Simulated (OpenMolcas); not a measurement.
**Si2H5Cl (SMILES [SiH3][SiH2]Cl), step by step**

We compute a single-point energy (HF/ANO-RCC-MB), then the energy (CASSCF(2,2)/ANO-RCC-VDZP), then an energy scan (CASPT2(2,2)/ANO-RCC-VDZP), then the energy along one coordinate (SC-NEVPT2(2,2)/ANO-RCC-VDZP), then the energy along one coordinate (MC-PDFT[tPBE](2,2)/ANO-RCC-VDZP) of Si2H5Cl. 

Program for the calculation: OpenMolcas 26.06.

## (1) The system as given

Si2H5Cl has 8 atoms, charge 0, and is taken as a singlet. As SMILES, `[SiH3][SiH2]Cl`. Geometry: relaxed at PBE0-D4/def2-TZVP.

Bond lengths: Si1–Si2 2.338 Å, Si2–Cl3 2.065 Å, Si1–H4 1.488 Å, Si1–H5 1.486 Å, Si1–H6 1.486 Å, Si2–H7 1.485 Å, Si2–H8 1.485 Å. Some angles: Si1–Si2–Cl3 108.7°, Si1–Si2–H7 111.9°, Si1–Si2–H8 111.8°, Cl3–Si2–H7 107.7°, Cl3–Si2–H8 107.7°, Si2–Si1–H4 109.6°, Si2–Si1–H5 109.6°, Si2–Si1–H6 109.6°, H7–Si2–H8 108.8°, H4–Si1–H5 109.3°.

## (2) A single-point energy at HF/ANO-RCC-MB (DKH2) (run 1)

Contents of struct.xyz:

```xyz
8

Si    -0.706500     0.881800    -0.390300
Si     0.573400    -0.938800     0.325900
Cl     2.431600    -0.252900     0.908000
H     -2.053000     0.410100    -0.813000
H     -0.034300     1.540700    -1.540000
H     -0.854500     1.855700     0.722100
H     -0.041800    -1.622800     1.491400
H      0.777200    -1.930900    -0.759900
```

Contents of step1.input:

```
>>> EXPORT MOLCAS_PRINT=2

&gateway
  coord
  struct.xyz
  basis
  ANO-RCC-MB
  group
  NoSym

&seward

&scf
  prorbitals
  0

&localisation
  occupied
  freeze
  pipek-mezey

&localisation
  fileorb
  $Project.LocOrb
  virtual
  pipek-mezey
```

Started as:

```bash
$ export MOLCAS_MEM=1860
$ pymolcas step1.input > step1.log
```

Standard output, shortened:

```text
--- Start Module: gateway ---
[...]
--- Stop Module: gateway /rc=_RC_ALL_IS_WELL_ ---
[...]
      Basis functions           32
[...]
       Convergence after   8 Iterations
[...]
::    Total SCF energy                              -1042.7475457994
[...]
      Total spin, S                                     0.0000000000
[...]
      Total electronic charge=   50.000000
      Total            charge=   -0.000000
[...]
      Dipole Moment (debye):
      Origin of the operator (angstrom)=    0.8241   -0.1061    0.3027
                   X= -2.2373E+00               Y= -4.3638E-01               Z= -7.5363E-01           Total=  2.4008E+00
      Quadrupole Moment (debye*angstrom):
[...]
--- Start Module: localisation ---
[...]
--- Stop Module: localisation /rc=_RC_ALL_IS_WELL_ ---
--- Start Module: localisation ---
[...]
--- Stop Module: localisation /rc=_RC_ALL_IS_WELL_ ---
[...]
```

Run time: 4.5 s. Hardware: 1 thread of AMD EPYC 7R43 (Zen 3), shared host; peak memory 0.38 GiB.

## (3) A single-point energy at CASSCF(2,2)/ANO-RCC-VDZP (DKH2, RICD fitting) (run 2)

struct.xyz is that of step 2.

Contents of step2.inp:

```
>>> EXPORT MOLCAS_PRINT=2

&GATEWAY
  Coord=struct.xyz
  Basis=ANO-RCC-MB
  Group=NoSym

&SEWARD

&RASSCF
  FileOrb=$CurrDir/step1.LocOrb
  Alter=1
  1 23 25
  Spin=1
  Nactel=2 0 0
  Inactive=24
  Ras2=2
  OrbListing=Nothing
>>> COPY $Project.RunFile RUNFIL1
>>> COPY $Project.RasOrb INPORB

&GATEWAY
  Coord=struct.xyz
  Basis=ANO-RCC-VDZP
  Group=NoSym
  RICD

&SEWARD
>>> COPY $Project.RunFile RUNFIL2

&EXPBAS

&RASSCF
  FileOrb=$Project.ExpOrb
  Spin=1
  Nactel=2 0 0
  Inactive=24
  Ras2=2
  OrbListing=Nothing
  OrbAppear=Compact
```

Started as:

```bash
$ export MOLCAS_MEM=1860
$ pymolcas step2.inp > step2.log
```

Standard output, shortened:

```text
--- Start Module: gateway ---
[...]
      Basis functions           32
[...]
      Number of active orbitals                  2
[...]
      Spin quantum number                      0.0
[...]
      Active orbitals                            2
[...]
      Number of CSFs                             3
[...]
      Number of root(s) required                 1
[...]
      Convergence after 10 iterations
[...]
      printout of CI-coefficients larger than  0.05 for root  1
      energy=   -1042.755759
      conf/sym  11     Coeff  Weight
             1  20   0.99549 0.99100
             3  02  -0.09487 0.00900
      Natural orbitals and occupation numbers for root  1
      sym 1:   1.981999   0.018001
      ************************************************************************************************************************
      *                                                    Final results                                                     *
[...]
::    RASSCF root number  1 Total energy:  -1042.75575874
[...]
      Basis functions           79
[...]
      Convergence after 25 iterations
[...]
::    RASSCF root number  1 Total energy:  -1042.98794969
[...]
      Total electronic charge=   50.000000
      Total            charge=   -0.000000
[...]
```

Wall time 14 s (1 thread of AMD EPYC 7R43 (Zen 3), shared host); peak memory 0.38 GiB.

## (4) The energy along one coordinate at CASPT2(2,2)/ANO-RCC-VDZP (DKH2, RICD fitting, ipea shift 0.25 Eh, pt2 variant SS) (run 3)

Contents of step3.inp:

```
>>> EXPORT MOLCAS_PRINT=2
>>> COPY $CurrDir/step2.RasOrb $Project.RasOrb
>>> ForEach K in (1, 2, 3, 4, 5, 6, 7, 8, 9)

&GATEWAY
  COORD = $CurrDir/point$K.xyz
  BASIS = ANO-RCC-VDZP
  GROUP = NoSym
  RICD

&SEWARD

&RASSCF
  FILEORB = $Project.RasOrb
  SPIN = 1
  NACTEL = 2 0 0
  INACTIVE = 24
  RAS2 = 2
  ORBLISTING = Nothing
  ORBAPPEAR = Compact

&CASPT2
  IMAGINARY = 0.2
  FROZEN = 15
>>> EndDo
```

Started as:

```bash
$ export MOLCAS_MEM=1860
$ pymolcas step3.inp > step3.log
```

Standard output:

```text
--- Start Module: gateway ---

                                              &GATEWAY

                       available to each process: 1.9 GB of memory, 1 thread

++    Symmetry information:
      ---------------------

                    Character Table for C1

                             E
                    a        1  x, y, xy, Rz, z, xz, Ry, yz, Rx, I
--

++    Basis set information:
      ----------------------

      Basis set label: SI.ANO-RCC...4S3P1D.

      Electronic valence basis set:
      ------------------
      Associated Effective Charge  14.000000 au
      Associated Actual Charge     14.000000 au
      Nuclear Model: Point charge

      Shell  nPrim  nBasis  Cartesian Spherical Contaminant
         s      17       4        X
         p      12       3        X
         d       5       1                 X

      Basis set label: CL.ANO-RCC...4S3P1D.

      Electronic valence basis set:
      ------------------
      Associated Effective Charge  17.000000 au
      Associated Actual Charge     17.000000 au
      Nuclear Model: Point charge

      Shell  nPrim  nBasis  Cartesian Spherical Contaminant
         s      17       4        X
         p      12       3        X
         d       5       1                 X

      Basis set label: H.ANO-RCC...2S1P.

      Electronic valence basis set:
      ------------------
      Associated Effective Charge   1.000000 au
      Associated Actual Charge      1.000000 au
      Nuclear Model: Point charge

      Shell  nPrim  nBasis  Cartesian Spherical Contaminant
         s       8       2        X
         p       4       1        X
--

++    Molecular structure info:
      -------------------------

                    ************************************************
                    **** Cartesian Coordinates / bohr, angstrom ****
                    ************************************************

     Center  Label                x              y              z                     x              y              z
        1      SI1             -0.983841       1.796015      -0.627527             -0.520626       0.950410      -0.332073
        2      SI2              1.434820      -1.644421       0.725895              0.759274      -0.870190       0.384127
        3      CL3              4.595058      -0.477912       1.715871              2.431600      -0.252900       0.908000
[... 4 lines of this table left out ...]
        8      H8               1.819946      -3.519218      -1.325970              0.963074      -1.862290      -0.701673

                    ***************************************
                    *    InterNuclear Distances / bohr    *
                    ***************************************

               1 SI1           2 SI2           3 CL3           4 H4            5 H5            6 H6
    1 SI1      0.000000
    2 SI2      4.417948        0.000000
    3 CL3      6.464237        3.511111        0.000000
    4 H4       2.811972        5.980200        8.818992        0.000000
    5 H5       2.807889        5.975481        7.165367        4.583096        0.000000
    6 H6       2.807893        5.977363        7.163021        4.583392        4.585867        0.000000
    7 H7       6.051740        2.805920        5.118966        6.940176        8.279756        6.905201
    8 H8       6.049855        2.805946        5.118944        6.941531        6.896619        8.279741

               7 H7            8 H8
    7 H7       0.000000
    8 H8       4.564398        0.000000

                    *******************************************
                    *    InterNuclear Distances / angstrom    *
                    *******************************************

               1 SI1           2 SI2           3 CL3           4 H4            5 H5            6 H6
    1 SI1      0.000000
    2 SI2      2.337877        0.000000
    3 CL3      3.420727        1.858000        0.000000
    4 H4       1.488032        3.164585        4.666810        0.000000
    5 H5       1.485871        3.162088        3.791749        2.425270        0.000000
    6 H6       1.485873        3.163084        3.790507        2.425426        2.426736        0.000000
    7 H7       3.202443        1.484829        2.708840        3.672583        4.381458        3.654075
    8 H8       3.201445        1.484843        2.708829        3.673300        3.649534        4.381450

               7 H7            8 H8
    7 H7       0.000000
    8 H8       2.415375        0.000000

                    **************************************
                    *    Valence Bond Angles / degree    *
                    **************************************
                          Atom centers                 Phi
                      4 H4       1 SI1      5 H5       109.28
                      4 H4       1 SI1      6 H6       109.29
                      5 H5       1 SI1      6 H6       109.49
                      7 H7       2 SI2      8 H8       108.85
--

            Nuclear Potential Energy            200.55883991 au

--- Stop Module: gateway /rc=_RC_ALL_IS_WELL_ ---
--- Module gateway spent 1 second ---

--- Start Module: seward ---

                                              &SEWARD

                       available to each process: 1.9 GB of memory, 1 thread

[... 133 lines left out ...]
      Convergence after 13 iterations
[... 12 lines left out ...]
      conf/sym  11     Coeff  Weight
[... 14 lines left out ...]
      RASSCF energy for state  1                  -1042.96171823
[... 42 lines left out ...]
      Dipole Moment (debye):
[... 116 lines left out ...]
      Imaginary shift                            0.20
[... 49 lines left out ...]
      Total energy:           -1043.2945911287
[... 281 lines left out ...]
                                         RASSCF iterations: Energy and convergence statistics
[... 22 lines left out ...]
      energy=   -1042.987962
[... 11 lines left out ...]
++    Final optimization conditions:
[... 17 lines left out ...]
      Von Neumann Entropy (Root   1) =  0.06579
[... 104 lines left out ...]
 ###    WARNING: User changed nr of frozen orbitals.                         ###
[... 87 lines left out ...]
      Reference energy:       -1042.9879618889
[... 217 lines left out ...]
      Nuclear repulsion energy =  183.83710652
[... 90 lines left out ...]
      printout of CI-coefficients larger than  0.05 for root  1
[... 9 lines left out ...]
      *                                                    Final results                                                     *
[... 19 lines left out ...]
::    RASSCF root number  1 Total energy:  -1042.98176354
[... 92 lines left out ...]
      Spin density orbitals for root   1 are written to the SPDORB.1 file
[... 97 lines left out ...]
  FINAL CASPT2 RESULT:
[... 30 lines left out ...]
::    CASPT2 Root  1     Total energy:  -1043.31208024
[... 278 lines left out ...]
      Note: transformation to natural orbitals
[... 8 lines left out ...]
      Natural orbitals and occupation numbers for root  1
[... 20 lines left out ...]
      Final state energy(ies):
[... 94 lines left out ...]
      Natural orbitals for root   1 are written to the RASORB.1 file
[... 72 lines left out ...]
 Compute H0 matrices for state    1
[... 33 lines left out ...]
      Reference weight:           0.86975
[... 295 lines left out ...]
      Convergence after 14 iterations
[... 12 lines left out ...]
      conf/sym  11     Coeff  Weight
[... 14 lines left out ...]
      RASSCF energy for state  1                  -1042.91015159
[... 42 lines left out ...]
      Dipole Moment (debye):
[... 116 lines left out ...]
      Imaginary shift                            0.20
[... 49 lines left out ...]
      Total energy:           -1043.2369318904
[... 284 lines left out ...]
                                         RASSCF iterations: Energy and convergence statistics
[... 22 lines left out ...]
      energy=   -1042.871892
[... 11 lines left out ...]
++    Final optimization conditions:
[... 17 lines left out ...]
      Von Neumann Entropy (Root   1) =  0.57103
[... 103 lines left out ...]
 ###    WARNING: User changed nr of frozen orbitals.                         ###
[... 86 lines left out ...]
      Reference energy:       -1042.8718915173
[... 219 lines left out ...]
      Nuclear repulsion energy =  145.07347302
[... 90 lines left out ...]
      printout of CI-coefficients larger than  0.05 for root  1
[... 9 lines left out ...]
      *                                                    Final results                                                     *
[... 19 lines left out ...]
::    RASSCF root number  1 Total energy:  -1042.85272401
[... 90 lines left out ...]
      Spin density orbitals for root   1 are written to the SPDORB.1 file
[... 95 lines left out ...]
  FINAL CASPT2 RESULT:
[... 30 lines left out ...]
::    CASPT2 Root  1     Total energy:  -1043.17063567
[... 278 lines left out ...]
      Note: transformation to natural orbitals
[... 8 lines left out ...]
      Natural orbitals and occupation numbers for root  1
[... 20 lines left out ...]
      Final state energy(ies):
[... 92 lines left out ...]
      Natural orbitals for root   1 are written to the RASORB.1 file
[... 72 lines left out ...]
 Compute H0 matrices for state    1
[... 31 lines left out ...]
      Reference weight:           0.87211
[... 293 lines left out ...]
      Convergence after  8 iterations
[... 12 lines left out ...]
      conf/sym  11     Coeff  Weight
[... 14 lines left out ...]
      RASSCF energy for state  1                  -1042.84736782
[... 42 lines left out ...]
      Dipole Moment (debye):
[... 40 lines left out ...]
      NBO located      1.000 non-bonded electrons on atom SI1
      NBO located      1.000 non-bonded electrons on atom SI1
      NBO located      1.004 non-bonded electrons on atom SI2
      NBO located      1.000 non-bonded electrons on atom SI2
      NBO located      1.000 non-bonded electrons on atom SI2
      NBO located      0.999 non-bonded electrons on atom SI2
      NBO located      0.999 non-bonded electrons on atom SI2
      NBO located      1.000 non-bonded electrons on atom CL3
      NBO located      1.000 non-bonded electrons on atom CL3
      NBO located      1.000 non-bonded electrons on atom CL3
      NBO located      1.000 non-bonded electrons on atom CL3
      NBO located      1.000 non-bonded electrons on atom CL3
      NBO located      1.000 non-bonded electrons on atom CL3
      The remaining   11.411 electrons are to be considered as diffuse
--

--

      Average orbitals are written to the RASORB file
      Natural orbitals for root   1 are written to the RASORB.1 file
      Spin density orbitals for root   1 are written to the SPDORB.1 file

--- Stop Module: rasscf /rc=_RC_ALL_IS_WELL_ ---
--- Module rasscf spent 3 seconds ---

--- Start Module: caspt2 ---

                                              &CASPT2

                       available to each process: 1.9 GB of memory, 1 thread

 ###############################################################################
 ###    WARNING: User changed nr of frozen orbitals.                         ###
 ###############################################################################

++    Wave function specifications:
      -----------------------------

      Number of closed shell electrons          18
      Number of electrons in active shells       2
      Max number of holes in RAS1 space          0
      Max number of electrons in RAS3 space      0
      Number of inactive orbitals                9
      Number of active orbitals                  2
      Number of secondary orbitals              53
      Spin quantum number                      0.0
      State symmetry                             1
      Number of CSFs                             3
      Number of CASSCF root(s) available         1
      CASPT2 state passed to geometry opt.       1
      A file JOBMIX will be created
      This is a CASSCF or RASSCF reference function
--

++    Orbital specifications:
      -----------------------

      Symmetry species                           1
                                                 a
      Frozen orbitals                           15
      Inactive orbitals                          9
      Active orbitals                            2
      Secondary orbitals                        53
      Deleted orbitals                           0
      Number of basis functions                 79
--

++    CASPT2 specifications:
      ----------------------

      Type of calculation                        SS-CASPT2
      Fock operator                              state-specific
      IPEA shift                                 0.25
      Real shift                                 0.00
      Imaginary shift                            0.20
      The input orbitals will be transformed to quasi-canonical
--

--------------------------------------------------------------------------------
 Estimated memory requirements:
  POLY3 :                   250070
  RHS:                      395174
  SIGMA :                   378790
  PRPCTL:                        0
 Available workspace:    232487458

++ CASPT2 computation for group   1

********************************************************************************
 Multi-State initialization phase begins for group   1
--------------------------------------------------------------------------------
********************************************************************************
 Compute H0 matrices for state    1
--------------------------------------------------------------------------------
--------------------------------------------------------------------------------
 H0 matrices have been computed.

********************************************************************************
  CASPT2 EQUATION SOLUTION
--------------------------------------------------------------------------------

  Total nr of CASPT2 parameters:
   Before reduction:      183305
   After  reduction:      176659

 Variance of |WF0>:       0.7281764977

 The contributions to the second order correlation energy in atomic units.
-----------------------------------------------------------------------------------------------------------------------------
  IT.      VJTU        VJTI        ATVX        AIVX        VJAI        BVAT        BJAT        BJAI        TOTAL       RNORM
-----------------------------------------------------------------------------------------------------------------------------
   1     0.000000   -0.000002    0.000000   -0.011207   -0.016705   -0.000008   -0.048276   -0.235236   -0.311434    0.000729
   2     0.000000   -0.000002    0.000000   -0.011242   -0.016710   -0.000008   -0.048292   -0.235244   -0.311498    0.000065
   3     0.000000   -0.000002    0.000000   -0.011242   -0.016710   -0.000008   -0.048292   -0.235245   -0.311499    0.000005
-----------------------------------------------------------------------------------------------------------------------------

  FINAL CASPT2 RESULT:

      Reference energy:       -1042.8473678154
      E2 (Non-variational):      -0.3114988374
      Shift correction:          -0.0030405933
      E2 (Variational):          -0.3145394307
      Total energy:           -1043.1619072461
      Residual norm:              0.0000003520
      Reference weight:           0.87240

      Contributions to the CASPT2 correlation energy
      Active & Virtual Only:         -0.0000082009
      One Inactive Excited:          -0.0595339229
      Two Inactive Excited:          -0.2519567137

++ Denominators, etc.
--------------------------------------------------------------------------------------------------------------
 Report on small energy denominators, large coefficients, and large energy contributions.
CASE  SYMM ACTIVE-MIX  NON-ACTIVE INDICES          DENOMINATOR     RHS VALUE       COEFFICIENT     CONTRIBUTION
VJTU     1  Mu1.0001  In1.019                       0.29638223     -0.00000000     -0.00000002      0.00000000
VJTU     1  Mu1.0001  In1.020                       0.28611750     -0.00001330      0.00002746     -0.00000000
VJTU     1  Mu1.0001  In1.021                       0.28611398     -0.00000004      0.00000009     -0.00000000
[... 26 lines of this table left out ...]
BJAIM    1  Se1.057 In1.020 Se1.057 In1.021         2.34813481     -0.17072881      0.07218460     -0.01232399
--

   (Skipping property calculation,
    use PROP keyword to activate)
--

  Total CASPT2 energies:
::    CASPT2 Root  1     Total energy:  -1043.16190725

  A NEW JOBIPH FILE NAMED 'JOBMIX' IS PREPARED.
********************************************************************************
--- Stop Module: caspt2 /rc=_RC_ALL_IS_WELL_ ---

>>> END FOREACH

.##################.
.# Happy landing! #.
.##################.

    Timing: Wall=80.71 User=71.50 System=8.16
```

Run time: 82 s. Hardware: 1 thread of AMD EPYC 7R43 (Zen 3), shared host; peak memory 0.082 GiB.

The scan, from its lowest point:

| Cl3–Si2 (Å) | energy (kJ/mol) |
| --- | --- |
| 1.858 | 65.5 |
| 2.065 | 0.0 |
| 2.271 | 19.5 |
| 2.581 | 100.6 |
| 2.994 | 216.8 |
| 3.510 | 325.6 |
| 4.129 | 390.9 |
| 4.955 | 410.7 |
| 6.194 | 413.8 |

(Part 1 of 3 ends here.)
